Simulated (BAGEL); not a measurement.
**RI-MP2/6-31G(d) (density fitting with qzvpp-jkfit, spherical functions) run of C3H4F2 (SMILES C/C(F)=C\F)**

Aim: the energy change on altering one bond length of C3H4F2 at RI-MP2/6-31G* (density fitting with qzvpp-jkfit, spherical functions), from 2 runs. 

The results are computed with BAGEL 1.2.2.

3 further runs of the same task are left out: 3 set aside as unsound or not needed. Runs told in other sessions of the task aren't counted.

### 1 The structure to begin with

The species is C3H4F2 (9 atoms), meant as a singlet with charge 0. As SMILES, `C/C(F)=C\F`. The shape is that of a PBE0-D4/def2-TZVP optimisation.

Bond lengths: C1–C2 1.476 Å, C2–F3 1.346 Å, C2–C4 1.323 Å, C4–F5 1.339 Å, C1–H6 1.089 Å, C1–H7 1.093 Å, C1–H8 1.093 Å, C4–H9 1.082 Å. Some angles: C1–C2–F3 114.4°, C1–C2–C4 128.4°, F3–C2–C4 117.1°, C2–C4–F5 120.9°, C2–C1–H6 110.3°, C2–C1–H7 110.4°, C2–C1–H8 110.3°, C2–C4–H9 124.5°, F5–C4–H9 114.6°, H6–C1–H7 109.0°.

### 2 The energy at RI-MP2/6-31G(d) (density fitting with qzvpp-jkfit, spherical functions)

File input.json:

```json
{ "bagel": [

{
  "title": "molecule",
  "basis": "6-31gs.json",
  "df_basis": "qzvpp-jkfit",
  "angstrom": true,
  "geometry": [
    { "atom": "C", "xyz": [      -0.083600,      -0.905600,      -0.707100 ] },
    { "atom": "C", "xyz": [       0.463600,       0.193800,       0.110900 ] },
    { "atom": "F", "xyz": [       1.803900,       0.306600,       0.067200 ] },
    { "atom": "C", "xyz": [      -0.190800,       1.061800,       0.864700 ] },
    { "atom": "F", "xyz": [      -1.525900,       1.018200,       0.962800 ] },
    { "atom": "H", "xyz": [      -1.168900,      -0.934100,      -0.623300 ] },
    { "atom": "H", "xyz": [       0.324300,      -1.864700,      -0.376800 ] },
    { "atom": "H", "xyz": [       0.189000,      -0.770100,      -1.757300 ] },
    { "atom": "H", "xyz": [       0.276900,       1.847900,       1.441900 ] }
  ]
},

{
  "title": "hf"
},

{
  "title": "mp2",
  "ncore": 5
}

]}
```

The basis set 6-31G* is read from a file made from the Basis Set Exchange's data (not shown).

Run with:

```console
$ BAGEL_NUM_THREADS=1 BAGEL input.json > input.out
```

What it wrote:

```text
* using 1 threads per process

  ===============================================================
  ===============================================================

  *** Geometry ***

  { "atom" : "C", "xyz" : [     -0.157981,     -1.711336,     -1.336225 ] },
  { "atom" : "C", "xyz" : [      0.876077,      0.366229,      0.209571 ] },
  { "atom" : "F", "xyz" : [      3.408877,      0.579390,      0.126990 ] },
  { "atom" : "C", "xyz" : [     -0.360560,      2.006511,      1.634046 ] },
  { "atom" : "F", "xyz" : [     -2.883533,      1.924119,      1.819428 ] },
  { "atom" : "H", "xyz" : [     -2.208901,     -1.765193,     -1.177866 ] },
  { "atom" : "H", "xyz" : [      0.612838,     -3.523772,     -0.712049 ] },
  { "atom" : "H", "xyz" : [      0.357158,     -1.455278,     -3.320816 ] },
  { "atom" : "H", "xyz" : [      0.523265,      3.492025,      2.724796 ] },

  Number of auxiliary basis functions:      451

  Since a DF basis is specified, we compute 2- and 3-index integrals:
    o Being stored without compression. Storage requirement is 0.022 GB

  Number of basis functions:       78
  Number of electrons      :       40

    * METHOD: MOLECULE                             0.17

  *** RHF ***

  === Nuclear Repulsion ===
   172.9751788431

      * DIIS with orbital gradients will be used.

  === RHF iteration (6-31gs.json) ===
      0       -314.60316824          0.01831323           0.04
      1       -314.72189140          0.01039379           0.04
      2       -314.76294406          0.00181040           0.04
      3       -314.76465328          0.00034236           0.04
      4       -314.76472308          0.00009429           0.04
      5       -314.76473058          0.00003234           0.04
      6       -314.76473132          0.00001344           0.04
      7       -314.76473144          0.00000336           0.04
      8       -314.76473144          0.00000162           0.04
      9       -314.76473144          0.00000052           0.04
     10       -314.76473145          0.00000017           0.04
     11       -314.76473145          0.00000007           0.04
     12       -314.76473145          0.00000002           0.04
     13       -314.76473145          0.00000001           0.04
     14       -314.76473145          0.00000000           0.04
    * SCF iteration converged.

    * Permanent dipole moment:
           (    0.027782,     0.188074,     0.146494) a.u.

    * METHOD: HF                                   0.68

  *** RHF ***

  === Nuclear Repulsion ===
   172.9751788431

      * DIIS with orbital gradients will be used.

  === RHF iteration (6-31gs.json) ===
      0       -314.76473145          0.00000000           0.04
    * SCF iteration converged.

    * Permanent dipole moment:
           (    0.027782,     0.188074,     0.146494) a.u.

  === DF-MP2 calculation ===

    * freezing 5 orbitals
    * 3-index integral transformation done
    * assembly done

      MP2 correlation energy:   -0.7133073032      0.03

      MP2 total energy:       -315.4780387484

    * METHOD: MP2                                  0.12

  ===============================================================
```

It took 1.1 s on 1 thread of Arm Neoverse V2, shared host; peak memory 0.1 GiB.

### 3 The distorted shape, same level

File job.json:

```json
{ "bagel": [

{
  "title": "molecule",
  "basis": "6-31gs.json",
  "df_basis": "qzvpp-jkfit",
  "angstrom": "true",
  "geometry": [
    { "atom": "C", "xyz": [       0.014583,      -1.035830,      -0.820196 ] },
    { "atom": "C", "xyz": [       0.561783,       0.063570,      -0.002196 ] },
    { "atom": "F", "xyz": [       1.902083,       0.176370,      -0.045896 ] },
    { "atom": "C", "xyz": [      -0.190800,       1.061800,       0.864700 ] },
    { "atom": "F", "xyz": [      -1.525900,       1.018200,       0.962800 ] },
    { "atom": "H", "xyz": [      -1.070717,      -1.064330,      -0.736396 ] },
    { "atom": "H", "xyz": [       0.422483,      -1.994930,      -0.489896 ] },
    { "atom": "H", "xyz": [       0.287183,      -0.900330,      -1.870396 ] },
    { "atom": "H", "xyz": [       0.276900,       1.847900,       1.441900 ] }
  ]
},

{
  "title": "hf"
},

{
  "title": "mp2",
  "ncore": 5
}

]}
```

The basis set 6-31G* is read from a file made from the Basis Set Exchange's data (not shown).

Run with:

```console
$ BAGEL_NUM_THREADS=1 BAGEL job.json > job.out
```

What it wrote:

```text
* using 1 threads per process

  ===============================================================
  ===============================================================

  *** Geometry ***

  { "atom" : "C", "xyz" : [      0.027558,     -1.957435,     -1.549946 ] },
  { "atom" : "C", "xyz" : [      1.061616,      0.120130,     -0.004150 ] },
  { "atom" : "F", "xyz" : [      3.594416,      0.333291,     -0.086731 ] },
  { "atom" : "C", "xyz" : [     -0.360560,      2.006511,      1.634046 ] },
  { "atom" : "F", "xyz" : [     -2.883533,      1.924119,      1.819428 ] },
  { "atom" : "H", "xyz" : [     -2.023362,     -2.011292,     -1.391587 ] },
  { "atom" : "H", "xyz" : [      0.798377,     -3.769871,     -0.925769 ] },
  { "atom" : "H", "xyz" : [      0.542697,     -1.701377,     -3.534536 ] },
  { "atom" : "H", "xyz" : [      0.523265,      3.492025,      2.724796 ] },

  Number of auxiliary basis functions:      451

  Since a DF basis is specified, we compute 2- and 3-index integrals:
    o Being stored without compression. Storage requirement is 0.022 GB

  Number of basis functions:       78
  Number of electrons      :       40

    * METHOD: MOLECULE                             0.17

  *** RHF ***

  === Nuclear Repulsion ===
   167.0209930784

      * DIIS with orbital gradients will be used.

  === RHF iteration (6-31gs.json) ===
      0       -314.54892593          0.01898204           0.04
      1       -314.67099992          0.01116605           0.04
      2       -314.71954543          0.00186727           0.04
      3       -314.72155084          0.00037233           0.04
      4       -314.72164034          0.00011866           0.04
      5       -314.72165231          0.00005314           0.04
      6       -314.72165388          0.00002162           0.04
      7       -314.72165433          0.00000709           0.04
      8       -314.72165438          0.00000366           0.04
      9       -314.72165439          0.00000174           0.04
     10       -314.72165440          0.00000058           0.04
     11       -314.72165440          0.00000030           0.04
     12       -314.72165440          0.00000010           0.04
     13       -314.72165440          0.00000004           0.04
     14       -314.72165440          0.00000001           0.04
    * SCF iteration converged.

    * Permanent dipole moment:
           (    0.006772,     0.231616,     0.183132) a.u.

    * METHOD: HF                                   0.68

  *** RHF ***

  === Nuclear Repulsion ===
   167.0209930784

      * DIIS with orbital gradients will be used.

  === RHF iteration (6-31gs.json) ===
      0       -314.72165440          0.00000001           0.04
    * SCF iteration converged.

    * Permanent dipole moment:
           (    0.006773,     0.231616,     0.183132) a.u.

  === DF-MP2 calculation ===

    * freezing 5 orbitals
    * 3-index integral transformation done
    * assembly done

      MP2 correlation energy:   -0.7286301208      0.03

      MP2 total energy:       -315.4502845187

    * METHOD: MP2                                  0.13

  ===============================================================
```

It took 1.1 s on 1 thread of Arm Neoverse V2, shared host; peak memory 0.1 GiB.

### 4 Summary of results

Level: RI-MP2/6-31G* (density fitting with qzvpp-jkfit, spherical functions), 5 core orbitals frozen.

| quantity | value |
| --- | --- |
| first shape: total energy | -315.47804 Eh |
| first shape: correlation energy (5 core orbitals frozen) | -713.3 mEh |
| distorted shape: total energy | -315.45028 Eh |
| distorted shape: correlation energy (5 core orbitals frozen) | -728.6 mEh |
| energy change with the C2–C4 bond stretched from 1.323 to 1.521 Å | 0.755 eV |

With the C2–C4 bond stretched from 1.323 to 1.521 Å the energy rises by 0.76 eV (72.9 kJ/mol). The first shape isn't relaxed at this level, so the change isn't measured from a minimum.
